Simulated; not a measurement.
A run for the program: R-CCSD(T)/aug-cc-pVDZ on CH2F2 (SMILES FCF) with ghost functions, monomers drawn apart or pushed together.

Input:
```yaml
crystal:
  periodic: [false, false, false]
  atoms:
    - {symbol: F, position_ang: [1.65152727, 0.27014506, 6.36128163]}
    - {symbol: C, position_ang: [0.42281124, 0.67012023, 6.79489979]}
    - {symbol: F, position_ang: [0.15916086, 1.89692478, 6.26272845]}
    - {symbol: H, position_ang: [0.44902784, 0.76003813, 7.88195814]}
    - {symbol: H, position_ang: [-0.32300304, -0.03616799, 6.43011208]}
basis:
  gaussian:
    orbitals: aug-cc-pVDZ
    ghost_atoms:
      - {symbol: C, position_ang: [-0.17680255, -0.23297362, 0.83872773]}
      - {symbol: O, position_ang: [0.38232172, 0.22978168, -0.01998631]}
magnetization: {spin_polarized: false}
correlation: {method: ccsd_t, electrons: outside_noble_gas}
scf: {lower_state_search: off}
```

The head of its log:

```
WARN dft: RAYON_NUM_THREADS=1 ignored (pool sized by the plan → 1); use --threads N
Functional definition: HF
these checks for a lower state are left out or cut short: stability, starts, cluster_reference, orbital_swaps, neighbouring_geometries, increment
integrals: 0.23 GiB planned
1081 factors; integrals over basis functions are off by at most 5.8e-4 eV
mean field: 0.25 GiB planned
mean field evaluation 1: about -6472.9304 eV, gradient 2.8e1 eV
mean field evaluation 2: about -6472.9312 eV, gradient 2.8e1 eV
mean field evaluation 4: about -6474.4227 eV, gradient 2.4e0 eV
mean field evaluation 8: about -6474.4417 eV, gradient 1.3e-1 eV
mean field -6474.44176626 eV, -237.9313463756 hartree, gradient 9.2e-7 eV, S^2 0.000000; 0 other end points of the search recorded, 0 dependent functions left out
3 core orbitals not correlated
reference -6474.44176626 eV, -237.9313463756 hartree; 10, 10 occupied and 120, 120 virtual orbitals, 1081 factors
```

Problem. Predict the final total energy.

Solution. -238.5155 hartree (reference determinant -237.9313, T1 diagnostic 0.013).
